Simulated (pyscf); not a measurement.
## Four-centre exchange: HO–Al [singlet] + ammonia (NH₃) → HO–Al [singlet] + ammonia (NH₃)

Gas phase, singlet surface, charge 0. Bonds broken: O2–H5, H3–N4. Bonds formed: O2–H3, N4–H5. Optimised with ωB97X-D3(BJ)/def2-SVP in PySCF. Correlated levels are frozen-core, on RHF or UHF. ΔMP2 is the change of the MP2 total energy from the triple- to the quadruple-zeta basis.

Transition state (Å):

```xyz
7

Al     0.0977    -0.5547     2.6201
O     -0.3516    -0.2343     1.0402
H     -1.1529    -0.5173    -0.3242
N     -0.9399     0.1556    -1.1596
H     -0.2954     0.5384    -0.3636
H     -1.7052     0.7675    -1.4396
H     -0.4577    -0.2649    -1.9527
```

One imaginary mode, 1170i cm⁻¹; descent along it reached the two sides named, in the forms told below.

```tsv
bond	change	reactant side (Å)	saddle	product side
O2–H5	breaks	0.977	1.603	3.3
H3–N4	breaks	1.020	1.094	1.834
O2–H3	forms	3.3	1.607	0.977
N4–H5	forms	1.835	1.093	1.020
```

Electronic energies relative to the separated reactants (eV):

| level | barrier | reaction energy | reverse barrier |
|---|---|---|---|
| ωB97X-D3(BJ)/def2-TZVP | 1.44 | 0.00 | 1.44 |
| PBE/def2-TZVP | 1.15 | 0.00 | 1.15 |
| r²SCAN/def2-TZVP | 1.26 | 0.00 | 1.26 |
| B3LYP-D3(BJ)/def2-TZVP | 1.35 | 0.00 | 1.35 |
| PBE0-D3(BJ)/def2-TZVP | 1.29 | 0.00 | 1.29 |
| M06-2X/def2-TZVP | 1.51 | 0.00 | 1.51 |
| ωB97M-D3(BJ)/def2-TZVP | 1.45 | 0.00 | 1.45 |
| HF/def2-TZVP | 2.06 | 0.00 | 2.06 |
| MP2/def2-QZVPP | 1.35 | 0.00 | 1.35 |
| CCSD/def2-TZVPP | 1.60 | 0.00 | 1.60 |
| CCSD(T)/def2-TZVPP | 1.47 | 0.00 | 1.47 |
| CCSD(T)/def2-TZVPP + ΔMP2(QZVPP) | 1.46 | 0.00 | 1.46 |

With CCSD(T)/def2-TZVPP + ΔMP2(QZVPP) energies and thermal terms (ideal gas, 1 atm, RRHO with modes under 100 cm⁻¹ raised to 100, one conformer, R ln 2 for chiral ones without a mode under 150 cm⁻¹), in eV:

```
T (K)   ΔH‡   ΔG‡    ΔH    ΔG
-----  ----  ----  ----  ----
298    1.44  1.85  0.00  0.00
600    1.42  2.27  0.00  0.00
900    1.42  2.69  0.00  0.00
1200   1.43  3.11  0.00  0.00
```

On the reactant side the descent ends in a bound adduct, 0.36 eV under the separated species and 1.80 eV under the saddle at ωB97X-D3(BJ)/def2-TZVP. On the product side the descent ends in a bound adduct, 0.36 eV under the separated species and 1.80 eV under the saddle at ωB97X-D3(BJ)/def2-TZVP. One saddle was located; it need not be the lowest between these sides. The CCSD(T) − MP2 part came from the unnamed code, without density fitting, on the same reference.
